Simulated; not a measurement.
The input, for the program:

```yaml
crystal:
  periodic: [false, false, false]
  atoms:
    - {symbol: Ga, position_ang: [0.000000, 0.000000, 0.000000]}
    - {symbol: As, position_ang: [0.000000, 0.000000, 2.703500]}
basis:
  gaussian: {orbitals: cc-pVDZ}
total_charge: 1
magnetization: {spin_polarized: false, initial_magnetization: 1}
correlation: {method: sc_nevpt2, electrons: outside_noble_gas, active_space: {window: {electrons: 3, orbitals: 3}, states: [{multiplicity: 2, irrep: 12, weights: [1]}]}}
```

```sh
$ dft run in.yaml --threads 1 --pin off --events-out ev --progress --plain --max-ram 2393MiB
```

**Question.** What does the program do with this input?

**Answer.** Stopped by an error. The input was made wrong on purpose (irrep not in the group), so the run isn't a sound calculation of what was asked.
```
1044 factors; integrals over basis functions are off by at most 1.6e-7 eV
mean field evaluation 1: about -113117.6464 eV, gradient 1.6e1 eV
mean field evaluation 2: about -113117.6738 eV, gradient 1.6e1 eV
mean field evaluation 4: about -113119.3567 eV, gradient 4.4e0 eV
mean field evaluation 8: about -113119.6479 eV, gradient 6.7e-1 eV
mean field evaluation 16: about -113119.6811 eV, gradient 1.0e-6 eV
mean field evaluation 32: about -113120.0652 eV, gradient 2.5e-5 eV
mean field evaluation 64: about -113119.3812 eV, gradient 8.1e-1 eV
mean field evaluation 96: about -113119.4125 eV, gradient 3.4e-1 eV
mean field evaluation 128: about -113119.6811 eV, gradient 2.9e-2 eV
mean field evaluation 160: about -113120.0265 eV, gradient 8.5e-1 eV
mean field evaluation 192: about -113119.3908 eV, gradient 3.1e-2 eV
mean field evaluation 224: about -113119.6811 eV, gradient 5.8e-7 eV
mean field -113120.06515032 eV, -4157.0857187402 hartree, gradient 5.9e-7 eV, S^2 0.750000; 18 other end points of the search recorded, 0 dependent functions left out
reference -113120.06515032 eV, -4157.0857187402 hartree; 32, 31 occupied and 22, 23 virtual orbitals, 1044 factors
Error: the irrep 12 is not accepted for these orbitals, which take A1, B1, B2, A2, or 1 to 4
```

Cost: the run behind this (2 atoms in its input) lasted 35 s of wall time on one thread of Intel Xeon at 2.5 GHz. The host was shared with other jobs. The program was a development build.
